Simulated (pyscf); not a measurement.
## Four-centre exchange: SiH₄ (SMILES [SiH4]) + SiH₃⁺ (SMILES [SiH3+]) → H₂Si⁺–SiH₃ (SMILES [SiH2+][SiH3]) + H₂ (SMILES [H][H])

Gas phase, singlet surface, charge 1. Bonds broken: Si1–H7, Si5–H6. Bonds formed: Si1–Si5, H6–H7. Optimised with ωB97X-D3(BJ)/def2-SVP in PySCF.

Transition state (Å):

```xyz
9

Si     0.4611     0.6910    -0.4736
H      1.3633    -0.4497    -0.7415
H      1.0996     1.8335     0.2245
H     -0.4494     1.0707    -1.5752
Si    -0.9309     0.1282     1.5048
H     -1.6899    -1.1342     0.9221
H     -0.9502    -0.6626     0.1718
H     -0.0457    -0.4511     2.5269
H     -1.9905     1.1431     1.6115
```

One imaginary mode, 1314i cm⁻¹; descent along it reached the two sides named, in the forms told below.

| bond | change | reactant side (Å) | saddle | product side |
|---|---|---|---|---|
| Si1–H7 | breaks | 1.622 | 2.059 | 3.1 |
| Si5–H6 | breaks | 1.476 | 1.584 | 1.991 |
| Si1–Si5 | forms | 2.9 | 2.484 | 2.367 |
| H6–H7 | forms | 2.299 | 1.154 | 0.789 |

Electronic energies relative to the separated reactants (kcal/mol):

| level | barrier | reaction energy | reverse barrier |
|---|---|---|---|
| ωB97X-D3(BJ)/def2-TZVP | -5.4 | -12.3 | 6.9 |
| PBE/def2-TZVP | -13.6 | -12.7 | -0.9 |
| r²SCAN/def2-TZVP | -11.5 | -10.8 | -0.6 |
| B3LYP-D3(BJ)/def2-TZVP | -3.8 | -10.0 | 6.2 |
| PBE0-D3(BJ)/def2-TZVP | -10.8 | -11.4 | 0.6 |
| M06-2X/def2-TZVP | -1.3 | -9.4 | 8.1 |
| ωB97M-D3(BJ)/def2-TZVP | -1.6 | -7.7 | 6.1 |
| HF/def2-TZVP | 21.8 | -1.2 | 23.0 |

With ωB97M-D3(BJ)/def2-TZVP energies and thermal terms (ideal gas, 1 atm, RRHO with modes under 100 cm⁻¹ raised to 100, one conformer, R ln 2 for chiral ones without a mode under 150 cm⁻¹), in kcal/mol:

| T (K) | ΔH‡ | ΔG‡ | ΔH | ΔG |
|---|---|---|---|---|
| 298 | -1.4 | 6.8 | -9.1 | -9.8 |
| 600 | -1.0 | 14.9 | -7.6 | -11.2 |
| 900 | -0.3 | 22.7 | -6.6 | -13.3 |
| 1200 | 0.4 | 30.3 | -6.0 | -15.6 |

On the reactant side the descent ends in an adduct with a H–Si contact, 40.7 kcal/mol under the separated species and 35.3 kcal/mol under the saddle at ωB97X-D3(BJ)/def2-TZVP. On the product side the descent ends in a bound adduct, 14.1 kcal/mol under the separated species and 21.0 kcal/mol under the saddle at ωB97X-D3(BJ)/def2-TZVP. At ωB97X-D3(BJ)/def2-TZVP, PBE, r²SCAN, B3LYP-D3(BJ), PBE0-D3(BJ), M06-2X, ωB97M-D3(BJ) the saddle lies under the separated reactants, which points to a path from their complex (located at ωB97X-D3(BJ) alone). At PBE, r²SCAN the saddle lies under the separated products, which points to a path from their complex (located at ωB97X-D3(BJ) alone). One saddle was located; it need not be the lowest between these sides.
